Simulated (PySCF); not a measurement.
# Computed and reference excited states of maleimide (`O=C1C=CC(=O)N1`)

Published values to compare with (the computed states carry no symmetry labels, so the two lists aren't matched line by line):

| state | E (eV) | f | kind of transition | source |
| --- | --- | --- | --- | --- |
| 3B1(n→π*) | 3.57 |  | vertical absorption | [1] |
| 3B2(π→π*) | 3.74 |  | vertical absorption | [1] |
| 1B1(n→π*) | 3.80 | 0.000 | vertical absorption | [1] |
| 3B2(π→π*) | 4.24 |  | vertical absorption | [1] |
| 3A2(n→π*) | 4.32 |  | vertical absorption | [1] |
| 1A2(n→π*) | 4.52 |  | vertical absorption | [1] |
| 1B2(π→π*) | 4.89 | 0.025 | vertical absorption | [1] |
| 1B2(π→π*) | 6.21 | 0.373 | vertical absorption | [1] |
| 1B2(n→3s) | 7.20 | 0.034 | vertical absorption | [1] |

[1] computed, theoretical best estimate (aug-cc-pVTZ, frozen core, CC3 geometry), gas; Veril, Scemama, Caffarel, Lipparini, Boggio-Pasqua, Jacquemin, Loos, WIREs Comput. Mol. Sci. 2021, 11, e1517 (QUESTDB)

Maleimide, C4H3NO2.
SMILES: `O=C1C=CC(=O)N1`

The calculation used PySCF, TDDFT CAM-B3LYP/aug-cc-pVTZ, vertical, gas phase, core orbitals frozen in the response. Geometry: PBE0-D3(BJ)/def2-TZVP; no solvent, vibrations or thermal averaging.

Computed singlets: 3.86 eV (f 0.000); 4.64 eV (f 0.000); 4.88 eV (f 0.002); 6.09 eV (f 0.397); 7.29 eV (f 0.025); 7.62 eV (f 0.000); 7.64 eV (f 0.000); 7.71 eV (f 0.004); 7.84 eV (f 0.052); 7.94 eV (f 0.008). Computed triplets (Tamm–Dancoff): 3.45, 3.55, 4.06, 4.20 eV.

Problem. How does the lowest computed singlet compare with the best estimate listed for the lowest singlet (vertical absorption)?

Solution. 3.86 eV against 3.80 eV for 1B1(n→π*) [1]: a difference of +0.06 eV. Geometry and basis of the two calculations needn't be the same.

Problem. How does the lowest computed triplet compare with the best estimate listed for the lowest triplet (vertical absorption)?

Solution. 3.45 eV against 3.57 eV for 3B1(n→π*) [1]: a difference of -0.12 eV. Geometry and basis of the two calculations needn't be the same.

Cost: the TDDFT CAM-B3LYP/aug-cc-pVTZ run behind this (10 atoms in its input) needed 32 s on 2 threads of Intel Xeon 6975P-C, with a peak memory of 1.9 GiB. The host was shared with other jobs, which can slow a run.
